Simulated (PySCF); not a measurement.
Structure problem from calculated spectra and properties.

Elements present: C, H and N. Monoisotopic mass: 58.0651 u (electron mass counted); charge +1.

| Quantity | Value |
| --- | --- |
| XPS | C1s 296.4, C1s 297.9 (×2), N1s 414.0 eV [ΔSCF SCAN, pcX-2 on the ionised atom, pcseg-1 elsewhere, spin-free X2C] |
| UV, first state | lowest singlet excitation: 8.77 eV (141 nm, f = 0.002) [TDDFT PBE0/def2-SVPD] |
| 13C NMR | chemical shifts (computed TMS as zero) by class: 57.4 (2 C), 22.9 (1 C) ppm [GIAO KT3/pcSseg-2] |
| Rotational structure | rotational constants A, B, C: 11.098, 10.418, 6.224 GHz [PBE0-D3(BJ)/def2-SVP] |
| Triplet | lowest triplet excitation (Tamm–Dancoff): 8.55 eV [TDA PBE0/def2-SVPD] |
| Polarisability | 37.7 au [PBE0/def2-SVPD] |

Electronic properties: PySCF, gas phase, density fitting. Levels stand in brackets. Isolated species at its PBE0-D3(BJ)/def2-SVP geometry, gas phase. Each NMR value is the plain mean over a class of atoms that symmetry, rotation or inversion makes alike.

Task: Which formula fits the mass and the elements?

Result: C3H8N (calculated 58.0651). No other formula that holds each of these elements comes within 0.0003 u with a fitting electron parity and a possible valence count.

Task: Propose a structure and show how it fits.

Result: Numbering: `[CH2:1]1[CH2:2][NH2+:3][CH2:4]1`. 3 carbons fall into 2 classes; from least to most shielded: ring sp3 carbon bound to nitrogen [C2/C4] (57.4 ppm, 2 C), four-membered-ring carbon [C1] (22.9 ppm). The core levels belong to: C1s 296.4 eV, four-membered-ring carbon [C1]; C1s 297.9 eV, sp3 carbon bound to nitrogen [C2/C4]; N1s 414.0 eV, ammonium nitrogen [N3]. S1 is mainly HOMO→LUMO (weight 0.98); the largest Löwdin shares of the orbital it empties are 0.28 on the four-membered-ring carbon, 0.13 on a methylene hydrogen and 0.12 on each of 2 atoms of one kind (sp3 carbon bound to nitrogen), of the orbital it fills 0.17 on each of 2 atoms of one kind (N–H hydrogen) and 0.16 on the ammonium nitrogen. The optimised geometry has point group Cs and is an asymmetric top. Structure: `C1C[NH2+]C1`. Computed isomers that give other values at the same levels: `[NH3+]C1CC1` (core binding energies: C1s 296.0 (×2), C1s 297.7, N1s 415.1 eV); `C=[N+](C)C` (rotational constant A: 9.789 GHz; this holds for the one conformer computed); `C=CC[NH3+]` (core binding energies: C1s 295.2, C1s 295.6, C1s 298.0, N1s 414.8 eV). The assignments are read from this structure; whether some other isomer fits the data as well wasn't checked.

Timing: 7 timed runs behind this (inputs of 12 atoms) took 13 to 58 s of wall time each (median 25 s), on one thread of Arm Neoverse V1 (where recorded). Of these: PBE0-D3(BJ)/def2-SVP geometry optimisation (2 runs), 13 to 28 s each; KT3/pcSseg-2 NMR shielding, 35 s; TDDFT PBE0/def2-SVPD, 58 s. This isn't a like-for-like benchmark. Some hosts were shared, so the times are rough.
